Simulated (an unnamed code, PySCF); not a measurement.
Species: SiH, net charge 0, doublet state. SMILES: [SiH]
Geometry: optimised at B3LYP-D3(BJ)/def2-TZVP (unnamed code).
Unstable Hartree-Fock reference: [SiH] (SiH).

Quantity: enthalpy of formation at 298 K (from the atomisation energy, B3LYP-D3(BJ)/def2-TZVP harmonic zero-point and thermal terms from PySCF, and the atoms' enthalpies of formation in the G2/97 table, which holds older values for B and Si; no spin-orbit terms, and no core term in the frozen-core levels), in eV. Cores are frozen in the correlated levels unless marked. UHF or UKS for open shells. No spin-orbit coupling. Non-relativistic. 

```tsv
level	program	enthalpy of formation at 298 K (eV)
RI-HF/cc-pV(T+d)Z	unnamed code	4.73
RI-HF/def2-TZVPP	unnamed code	4.73
RI-HF/cc-pV(Q+d)Z	unnamed code	4.72
revPBE-D3(BJ)/def2-TZVPD	unnamed code + dftd3	3.89
HSE06/def2-TZVPD	unnamed code	3.90
B2PLYP/def2-TZVPD	unnamed code	3.85
```
